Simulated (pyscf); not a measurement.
## Concerted two-bond exchange: B–Cl [singlet] + ammonia (NH₃) -> HN=B–Cl + hydrogen (H₂)

Gas phase, singlet surface, charge 0. Bonds broken: N3–H4, N3–H5. Bonds formed: B1–N3, H4–H5. Single points on ωB97X-D3(BJ)/def2-SVP structures (PySCF, gas phase).

Transition state (Å):

```xyz
6

B      1.2847     0.7816     0.2450
Cl     1.6654     1.6676    -1.1851
N      0.1621    -0.0405     0.3178
H     -1.0407     0.0655    -0.7825
H     -0.0126    -0.7007    -0.4984
H     -0.3549    -0.3347     1.1376
```

One imaginary mode, 1419i cm⁻¹; descent along it reached the two sides named, in the forms told below.

```csv
bond,change,reactant side (Å),saddle,product side
N3–H4,breaks,1.030,1.634,3.5
N3–H5,breaks,1.024,1.064,2.8
B1–N3,forms,1.704,1.393,1.240
H4–H5,forms,1.684,1.313,0.761
```

Electronic energies relative to the separated reactants (kcal/mol):

| level | barrier | reaction energy | reverse barrier |
|---|---|---|---|
| ωB97X-D3(BJ)/def2-TZVP | 45.6 | -50.2 | 95.9 |
| PBE/def2-TZVP | 21.7 | -53.1 | 74.8 |
| r²SCAN/def2-TZVP | 26.2 | -54.1 | 80.3 |
| B3LYP-D3(BJ)/def2-TZVP | 31.3 | -53.4 | 84.6 |
| PBE0-D3(BJ)/def2-TZVP | 31.2 | -51.6 | 82.9 |
| M06-2X/def2-TZVP | 39.6 | -52.7 | 92.3 |
| ωB97M-D3(BJ)/def2-TZVP | 43.1 | -49.1 | 92.2 |
| HF/def2-TZVP | 74.0 | -42.3 | 116.2 |

With ωB97M-D3(BJ)/def2-TZVP energies and thermal terms (ideal gas, 1 atm, RRHO with modes under 100 cm⁻¹ raised to 100, one conformer, R ln 2 for chiral ones without a mode under 150 cm⁻¹), in kcal/mol:

| T (K) | ΔH‡ | ΔG‡ | ΔH | ΔG |
|---|---|---|---|---|
| 298 | 39.1 | 47.9 | -53.2 | -50.9 |
| 600 | 39.4 | 56.8 | -51.8 | -49.2 |
| 900 | 40.1 | 65.4 | -50.7 | -48.1 |
| 1200 | 40.9 | 73.7 | -49.8 | -47.4 |

On the reactant side the descent ends in an adduct with a B–N contact, 9.3 kcal/mol under the separated species and 54.9 kcal/mol under the saddle at ωB97X-D3(BJ)/def2-TZVP. What is counted as formed (B–N) is already present as a longer contact in the reactant adduct; forming that adduct is a step of its own. The same reactants have a lower exit, to H₂N–BH–Cl (barrier +9.0 kcal/mol at ωB97M-D3(BJ)/def2-TZVP, against +43.1 kcal/mol here). This is the saddle that the search found; another between the same sides may lie lower. One closed-shell reference is unstable to symmetry breaking; treat the single-reference values with care.
